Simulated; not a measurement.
# C₂H₆FN: a reaction over two bond lengths

Aim: map the energy of the system C₂H₅N + FH over two coordinates, and find its wells, ridges and stiffness.

Method: RKS r2SCAN0-D4/def2-SVP; program: unnamed code.

## 1. Reference run: C₂H₆FN, relaxed

The input, input.yaml:

```yaml
crystal:
  periodic: [false, false, false]
  atoms:
    - { symbol: H, position_ang: [-0.374914, -0.829002, 0.548343] }
    - { symbol: C, position_ang: [0.830495, -0.697279, -0.139995] }
    - { symbol: C, position_ang: [0.096364, 0.324986, -0.781693] }
    - { symbol: H, position_ang: [-0.399711, 0.065588, -1.74313] }
    - { symbol: "N", position_ang: [-0.403038, 1.407227, -0.155494] }
    - { symbol: H, position_ang: [-1.211913, 0.575647, 0.515413] }
    - { symbol: F, position_ang: [-1.386409, -0.463186, 1.104012] }
    - { symbol: H, position_ang: [1.482511, -0.41528, 0.709655] }
    - { symbol: H, position_ang: [1.165505, -1.570532, -0.723871] }
    - { symbol: H, position_ang: [0.201209, 1.60193, 0.66666] }
basis:
  gaussian: { orbitals: def2-SVP }
hamiltonian:
  xc: { name: r2SCAN0 }
  dispersion: d4
output:
  forces: true
relax:
  f_tol: 0.02
  max_steps: 120
  constraints:
    - { distance: [4, 5] }
    - { distance: [0, 6] }
    - { distance: [0, 1] }
    - { distance: [5, 6] }
  escape_saddle: false
```

Run with:

```
$ dft run input.yaml --threads 1 --pin off --max-ram 2560MiB --backend cpu --events-out ev --progress --plain --runs-dir out
```

The program printed:

```text
Warning: RAYON_NUM_THREADS=1 ignored (pool sized by the plan → 1); use --threads N
The last accepted step is kept in <dir> (removed where the run ends without a failure and the disk answers)
Engine: dft, x86_64-unknown-linux-gnu
Functional definition: r2SCAN0
  parameter a = 0.25
  parameter k0 = 0.174
  parameter k1 = 0.065
  parameter a1 = 4.9479
  exchange = (1 - a)*r2scan_x(k0 = k0, k1 = k1, a1 = a1) + a*exact_x
  correlation = r2scan_c
969 factors; integrals over basis functions are off by at most 3.1e-4 eV
mean field evaluation 1: about -6362.4058 eV, gradient 4.7e1 eV
mean field evaluation 2: about -6362.2015 eV, gradient 4.8e1 eV
mean field evaluation 4: about -6367.0501 eV, gradient 1.4e0 eV
mean field evaluation 8: about -6367.0918 eV, gradient 2.7e-2 eV
mean field evaluation 16: about -6367.0918 eV, gradient 2.2e-5 eV
mean field -6367.09176188 eV, -233.9863064792 hartree, gradient 2.2e-5 eV, S^2 0.000000; 0 other end points of the search recorded, 0 dependent functions left out
the calculation of the forces begins
reference -6367.09176781 eV, -233.9863066971 hartree; 17, 17 occupied and 69, 69 virtual orbitals, 969 factors
relax step   1: F+E_penalty+E_count = -6367.13077771 eV  Δ(F+E_penalty+E_count) = +0.000e0 eV  max|allowed force component| = 7.181e-1 eV/Å  Δτ_max = 0.0000 Å  (26 SCF iters, accepted)
  distance N 4 - H 5 held at 1.340119 Å   reaction = +8.7685e-1 eV/Å
  distance H 0 - F 6 held at 1.210666 Å   reaction = -7.7593e-1 eV/Å
  distance H 0 - C 1 held at 1.394335 Å   reaction = +3.2784e-2 eV/Å
  distance H 5 - F 6 held at 1.206678 Å   reaction = +2.3964e-1 eV/Å
these checks for a lower state are left out or cut short: starts, cluster_reference, orbital_swaps, neighbouring_geometries, increment
969 factors; integrals over basis functions are off by at most 3.1e-4 eV
mean field -6367.11719191 eV, -233.9872410156 hartree, gradient 1.9e-5 eV, S^2 0.000000; 0 other end points of the search recorded, 0 dependent functions left out
the calculation of the forces begins
reference -6367.11719781 eV, -233.9872412326 hartree; 17, 17 occupied and 69, 69 virtual orbitals, 969 factors
relax step   2: F+E_penalty+E_count = -6367.15620824 eV  Δ(F+E_penalty+E_count) = -2.543e-2 eV  max|allowed force component| = 2.335e-1 eV/Å  Δτ_max = 0.0172 Å  (29 SCF iters, accepted)
  distance N 4 - H 5 held at 1.340119 Å   reaction = +8.8622e-1 eV/Å
  distance H 0 - F 6 held at 1.210666 Å   reaction = -7.6776e-1 eV/Å
  distance H 0 - C 1 held at 1.394335 Å   reaction = +9.8257e-2 eV/Å
  distance H 5 - F 6 held at 1.206678 Å   reaction = +2.4394e-1 eV/Å
these checks for a lower state are left out or cut short: starts, cluster_reference, orbital_swaps, neighbouring_geometries, increment
969 factors; integrals over basis functions are off by at most 3.1e-4 eV
mean field -6367.11948028 eV, -233.9873251117 hartree, gradient 1.9e-5 eV, S^2 0.000000; 0 other end points of the search recorded, 0 dependent functions left out
the calculation of the forces begins
reference -6367.11948617 eV, -233.9873253282 hartree; 17, 17 occupied and 69, 69 virtual orbitals, 969 factors
relax step   3: F+E_penalty+E_count = -6367.15850617 eV  Δ(F+E_penalty+E_count) = -2.298e-3 eV  max|allowed force component| = 1.334e-1 eV/Å  Δτ_max = 0.0247 Å  (30 SCF iters, accepted)
  distance N 4 - H 5 held at 1.340119 Å   reaction = +8.8622e-1 eV/Å
  distance H 0 - F 6 held at 1.210666 Å   reaction = -7.5997e-1 eV/Å
  distance H 0 - C 1 held at 1.394335 Å   reaction = +1.2674e-1 eV/Å
  distance H 5 - F 6 held at 1.206678 Å   reaction = +2.4695e-1 eV/Å
these checks for a lower state are left out or cut short: starts, cluster_reference, orbital_swaps, neighbouring_geometries, increment
969 factors; integrals over basis functions are off by at most 3.1e-4 eV
mean field evaluation 32: about -6367.1198 eV, gradient 3.6e-1 eV
mean field -6367.12030031 eV, -233.9873552472 hartree, gradient 1.9e-5 eV, S^2 0.000000; 0 other end points of the search recorded, 0 dependent functions left out
the calculation of the forces begins
reference -6367.12030621 eV, -233.9873554639 hartree; 17, 17 occupied and 69, 69 virtual orbitals, 969 factors
relax step   4: F+E_penalty+E_count = -6367.15932359 eV  Δ(F+E_penalty+E_count) = -8.174e-4 eV  max|allowed force component| = 2.199e-2 eV/Å  Δτ_max = 0.0055 Å  (23 SCF iters, accepted)
  distance N 4 - H 5 held at 1.340119 Å   reaction = +8.9184e-1 eV/Å
  distance H 0 - F 6 held at 1.210666 Å   reaction = -7.6457e-1 eV/Å
  distance H 0 - C 1 held at 1.394335 Å   reaction = +1.2662e-1 eV/Å
  distance H 5 - F 6 held at 1.206678 Å   reaction = +2.3945e-1 eV/Å
these checks for a lower state are left out or cut short: starts, cluster_reference, orbital_swaps, neighbouring_geometries, increment
969 factors; integrals over basis functions are off by at most 3.1e-4 eV
mean field -6367.12038011 eV, -233.9873581797 hartree, gradient 8.1e-5 eV, S^2 0.000000; 0 other end points of the search recorded, 0 dependent functions left out
the calculation of the forces begins
reference -6367.12038600 eV, -233.9873583964 hartree; 17, 17 occupied and 69, 69 virtual orbitals, 969 factors
relax step   5: F+E_penalty+E_count = -6367.15940330 eV  Δ(F+E_penalty+E_count) = -7.971e-5 eV  max|allowed force component| = 1.162e-2 eV/Å  Δτ_max = 0.0022 Å  (20 SCF iters, accepted)
  distance N 4 - H 5 held at 1.340119 Å   reaction = +8.9222e-1 eV/Å
  distance H 0 - F 6 held at 1.210666 Å   reaction = -7.6601e-1 eV/Å
  distance H 0 - C 1 held at 1.394335 Å   reaction = +1.2295e-1 eV/Å
  distance H 5 - F 6 held at 1.206678 Å   reaction = +2.3641e-1 eV/Å
969 factors; integrals over basis functions are off by at most 3.1e-4 eV
mean field -6367.12038011 eV, -233.9873581797 hartree, gradient 8.1e-5 eV, S^2 0.000000; 1 other end points of the search recorded, 0 dependent functions left out
the calculation of the forces begins
reference -6367.12038600 eV, -233.9873583964 hartree; 17, 17 occupied and 69, 69 virtual orbitals, 969 factors
Total energy: -6367.15940920 eV, -233.9887924725 hartree
Atom 0 at    -0.376045    -0.831484     0.542002 Å, force     0.748679    -0.214284    -0.410549 eV/Å
Atom 1 at     0.832019    -0.689194    -0.139545 Å, force    -0.106327    -0.012723     0.056944 eV/Å
Atom 2 at     0.091708     0.317400    -0.767073 Å, force     0.001793     0.004883     0.003699 eV/Å
Atom 3 at    -0.398784     0.060457    -1.716237 Å, force    -0.003716    -0.005735     0.000470 eV/Å
Atom 4 at    -0.387308     1.396355    -0.154710 Å, force    -0.540508    -0.554294     0.447809 eV/Å
Atom 5 at    -1.211547     0.577525     0.513172 Å, force     0.510763     0.339461    -0.332123 eV/Å
Atom 6 at    -1.391276    -0.466315     1.091246 Å, force    -0.608793     0.433695     0.232684 eV/Å
Atom 7 at     1.476519    -0.408413     0.698960 Å, force     0.001800    -0.000707     0.001489 eV/Å
Atom 8 at     1.157751    -1.550569    -0.721402 Å, force    -0.001046    -0.001911    -0.002037 eV/Å
Atom 9 at     0.207062     1.594336     0.653487 Å, force    -0.002645     0.011615     0.001614 eV/Å
Dipole moment:     0.359714    -0.173423    -0.100631 e Å
```

It took 32 s on 1 thread of Intel Xeon Platinum 8259CL at 2.50GHz (Skylake/Cascade Lake), shared host; peak memory 0.2 GiB.

Step by step:

```
step  energy from step 1 (eV)  largest force component (eV/Å)
   1                   0.0000                          0.7181
   2                  -0.0254                          0.2335
   3                  -0.0277                          0.1334
   4                  -0.0285                          0.0220
   5                  -0.0286                          0.0116
```

Close pairs (by a distance rule), those that changed most:

| bond | before (Å) | after (Å) | change (Å) |
| --- | --- | --- | --- |
| C3–N5 | 1.346 | 1.330 | -0.017 |
| N5–H10 | 1.039 | 1.023 | -0.016 |
| C2–C3 | 1.413 | 1.398 | -0.014 |
| C3–H4 | 1.113 | 1.099 | -0.014 |
| C2–H8 | 1.107 | 1.094 | -0.013 |
| C2–H9 | 1.103 | 1.089 | -0.013 |

## 2. The grid

The axes are (1) distance N5–H6 (bond that forms): 7 values from 0.918 to 2.718 Å; (2) distance H6–F7 (bond that breaks): 7 values from 0.819 to 2.019 Å.

Relaxed at each point: all other coordinates. Energies count from a guessed transition structure relaxed with its forming and breaking bonds held. Points are written as (first, second).

Below, 3 of the grid's runs; all are launched alike.

## 3. Point (2.002 Å, 1.774 Å)

The input, input.yaml:

```yaml
crystal:
  periodic: [false, false, false]
  atoms:
    - { symbol: H, position_ang: [1.014314, -1.859535, 0.125741] }
    - { symbol: C, position_ang: [1.168244, -0.847219, -0.263558] }
    - { symbol: C, position_ang: [-0.056199, -0.037527, -0.035864] }
    - { symbol: H, position_ang: [-1.010463, -0.380717, -0.459281] }
    - { symbol: "N", position_ang: [-0.106542, 1.042422, 0.621059] }
    - { symbol: H, position_ang: [-2.037684, 1.558643, 0.510553] }
    - { symbol: F, position_ang: [-3.126097, 0.488278, -0.393191] }
    - { symbol: H, position_ang: [2.054084, -0.406791, 0.206616] }
    - { symbol: H, position_ang: [1.342066, -0.949749, -1.342071] }
    - { symbol: H, position_ang: [0.758377, 1.392291, 1.029891] }
basis:
  gaussian: { orbitals: def2-SVP }
hamiltonian:
  xc: { name: r2SCAN0 }
  dispersion: d4
output:
  forces: true
relax:
  f_tol: 0.02
  max_steps: 50
  escape_saddle: false
  constraints: [{ distance: [4, 5] }, { distance: [5, 6] }]
scf:
  lower_state_search: "off"
```

Run with:

```
$ dft run input.yaml --threads 1 --pin off --max-ram 2560MiB --backend cpu --events-out ev --progress --plain --runs-dir out
```

The program printed:

```text
Warning: RAYON_NUM_THREADS=1 ignored (pool sized by the plan → 1); use --threads N
The last accepted step is kept in <dir> (removed where the run ends without a failure and the disk answers)
Engine: dft, x86_64-unknown-linux-gnu
Functional definition: r2SCAN0
  parameter a = 0.25
  parameter k0 = 0.174
  parameter k1 = 0.065
  parameter a1 = 4.9479
  exchange = (1 - a)*r2scan_x(k0 = k0, k1 = k1, a1 = a1) + a*exact_x
  correlation = r2scan_c
these checks for a lower state are left out or cut short: stability, starts, cluster_reference, orbital_swaps, neighbouring_geometries, increment
963 factors; integrals over basis functions are off by at most 3.4e-4 eV
mean field evaluation 1: about -6357.8800 eV, gradient 5.7e1 eV
mean field evaluation 2: about -6341.2126 eV, gradient 1.0e2 eV
mean field evaluation 4: about -6364.9632 eV, gradient 7.1e0 eV
mean field evaluation 8: about -6365.0815 eV, gradient 4.2e-1 eV
mean field evaluation 16: about -6365.1187 eV, gradient 9.1e-5 eV
mean field -6365.11874345 eV, -233.9137993893 hartree, gradient 8.5e-7 eV, S^2 0.000000; 0 other end points of the search recorded, 0 dependent functions left out
the calculation of the forces begins
reference -6365.11875007 eV, -233.9137996328 hartree; 17, 17 occupied and 69, 69 virtual orbitals, 963 factors
relax step   1: F+E_penalty+E_count = -6365.15476379 eV  Δ(F+E_penalty+E_count) = +0.000e0 eV  max|allowed force component| = 2.014e-1 eV/Å  Δτ_max = 0.0000 Å  (17 SCF iters, accepted)
  distance N 4 - H 5 held at 2.002000 Å   reaction = +2.0185e0 eV/Å
  distance H 5 - F 6 held at 1.774000 Å   reaction = +4.1400e0 eV/Å
these checks for a lower state are left out or cut short: stability, starts, cluster_reference, orbital_swaps, neighbouring_geometries, increment
963 factors; integrals over basis functions are off by at most 5.1e-4 eV
mean field -6365.12794775 eV, -233.9141376412 hartree, gradient 2.4e-6 eV, S^2 0.000000; 0 other end points of the search recorded, 0 dependent functions left out
the calculation of the forces begins
reference -6365.12795437 eV, -233.9141378843 hartree; 17, 17 occupied and 69, 69 virtual orbitals, 963 factors
relax step   2: F+E_penalty+E_count = -6365.16441591 eV  Δ(F+E_penalty+E_count) = -9.652e-3 eV  max|allowed force component| = 8.315e-2 eV/Å  Δτ_max = 0.1932 Å  (23 SCF iters, accepted)
  distance N 4 - H 5 held at 2.002000 Å   reaction = +1.9833e0 eV/Å
  distance H 5 - F 6 held at 1.774000 Å   reaction = +3.9866e0 eV/Å
these checks for a lower state are left out or cut short: stability, starts, cluster_reference, orbital_swaps, neighbouring_geometries, increment
963 factors; integrals over basis functions are off by at most 5.2e-4 eV
mean field evaluation 32: about -6365.1317 eV, gradient 3.9e-4 eV
mean field -6365.13167577 eV, -233.9142746435 hartree, gradient 1.4e-6 eV, S^2 0.000000; 0 other end points of the search recorded, 0 dependent functions left out
the calculation of the forces begins
reference -6365.13168236 eV, -233.9142748854 hartree; 17, 17 occupied and 69, 69 virtual orbitals, 963 factors
relax step   3: F+E_penalty+E_count = -6365.16811490 eV  Δ(F+E_penalty+E_count) = -3.699e-3 eV  max|allowed force component| = 1.291e-1 eV/Å  Δτ_max = 0.0598 Å  (24 SCF iters, accepted)
  distance N 4 - H 5 held at 2.002000 Å   reaction = +1.9697e0 eV/Å
  distance H 5 - F 6 held at 1.774000 Å   reaction = +3.9999e0 eV/Å
these checks for a lower state are left out or cut short: stability, starts, cluster_reference, orbital_swaps, neighbouring_geometries, increment
963 factors; integrals over basis functions are off by at most 5.2e-4 eV
mean field -6365.13198067 eV, -233.9142858483 hartree, gradient 3.0e-6 eV, S^2 0.000000; 0 other end points of the search recorded, 0 dependent functions left out
the calculation of the forces begins
reference -6365.13198726 eV, -233.9142860904 hartree; 17, 17 occupied and 69, 69 virtual orbitals, 963 factors
relax step   4: F+E_penalty+E_count = -6365.16839064 eV  Δ(F+E_penalty+E_count) = -2.757e-4 eV  max|allowed force component| = 1.083e-1 eV/Å  Δτ_max = 0.0168 Å  (22 SCF iters, accepted)
  distance N 4 - H 5 held at 2.002000 Å   reaction = +1.9641e0 eV/Å
  distance H 5 - F 6 held at 1.774000 Å   reaction = +3.9934e0 eV/Å
these checks for a lower state are left out or cut short: stability, starts, cluster_reference, orbital_swaps, neighbouring_geometries, increment
963 factors; integrals over basis functions are off by at most 5.1e-4 eV
mean field -6365.13344430 eV, -233.9143396356 hartree, gradient 2.5e-6 eV, S^2 0.000000; 0 other end points of the search recorded, 0 dependent functions left out
the calculation of the forces begins
reference -6365.13345090 eV, -233.9143398780 hartree; 17, 17 occupied and 69, 69 virtual orbitals, 963 factors
relax step   5: F+E_penalty+E_count = -6365.16983897 eV  Δ(F+E_penalty+E_count) = -1.448e-3 eV  max|allowed force component| = 2.030e-2 eV/Å  Δτ_max = 0.0231 Å  (23 SCF iters, accepted)
  distance N 4 - H 5 held at 2.002000 Å   reaction = +1.9832e0 eV/Å
  distance H 5 - F 6 held at 1.774000 Å   reaction = +4.0083e0 eV/Å
these checks for a lower state are left out or cut short: stability, starts, cluster_reference, orbital_swaps, neighbouring_geometries, increment
963 factors; integrals over basis functions are off by at most 5.1e-4 eV
mean field -6365.13345762 eV, -233.9143401252 hartree, gradient 1.1e-6 eV, S^2 0.000000; 0 other end points of the search recorded, 0 dependent functions left out
the calculation of the forces begins
reference -6365.13346422 eV, -233.9143403676 hartree; 17, 17 occupied and 69, 69 virtual orbitals, 963 factors
relax step   6: F+E_penalty+E_count = -6365.16986521 eV  Δ(F+E_penalty+E_count) = -2.624e-5 eV  max|allowed force component| = 9.146e-3 eV/Å  Δτ_max = 0.0051 Å  (16 SCF iters, accepted)
  distance N 4 - H 5 held at 2.002000 Å   reaction = +1.9931e0 eV/Å
  distance H 5 - F 6 held at 1.774000 Å   reaction = +4.0051e0 eV/Å
Total energy: -6365.16987181 eV, -233.9156783218 hartree
Atom 0 at     0.972922    -1.856926     0.118163 Å, force     0.000210     0.000189    -0.000722 eV/Å
Atom 1 at     1.141322    -0.843933    -0.268221 Å, force     0.009146    -0.006738    -0.002588 eV/Å
Atom 2 at    -0.064013    -0.013668    -0.022725 Å, force    -0.007710     0.000038    -0.001621 eV/Å
Atom 3 at    -1.036173    -0.328399    -0.433826 Å, force     0.001478     0.001621     0.001590 eV/Å
Atom 4 at    -0.102286     1.065095     0.636225 Å, force    -1.926638     0.500800    -0.119170 eV/Å
Atom 5 at    -2.038345     1.559126     0.511265 Å, force    -0.207230    -3.140342    -1.989448 eV/Å
Atom 6 at    -2.983412     0.385628    -0.425126 Å, force     2.135002     2.648692     2.113944 eV/Å
Atom 7 at     2.043040    -0.425883     0.191763 Å, force    -0.000846     0.000447     0.000004 eV/Å
Atom 8 at     1.300015    -0.948196    -1.348858 Å, force    -0.000101    -0.000702     0.000705 eV/Å
Atom 9 at     0.767029     1.407252     1.041235 Å, force    -0.003311    -0.004005    -0.002694 eV/Å
Dipole moment:     1.156291    -0.006313     0.253288 e Å
Checks for a lower state left out: stability, starts, cluster_reference, orbital_swaps, neighbouring_geometries, increment
```

Wall time 21 s (1 thread of Intel Xeon Platinum 8259CL at 2.50GHz (Skylake/Cascade Lake), shared host); peak memory 0.17 GiB.

Relaxation path:

```csv
step,energy from step 1 (eV),largest force component (eV/Å)
1,0.0000,0.2014
2,-0.0097,0.0831
3,-0.0134,0.1291
4,-0.0136,0.1083
5,-0.0151,0.0203
6,-0.0151,0.0091
```

Close pairs (by a distance rule), those that changed most:

```csv
bond,before (Å),after (Å),change (Å)
C3–H4,1.099,1.101,+0.002
H1–C2,1.095,1.097,+0.002
C2–C3,1.485,1.484,-0.001
N5–H10,1.019,1.018,-0.000
C3–N5,1.265,1.265,-0.000
C2–H8,1.095,1.095,-0.000
C2–H9,1.097,1.097,-0.000
```

That is 46 kcal/mol from the zero.

(Part 1 of 2 ends here.)
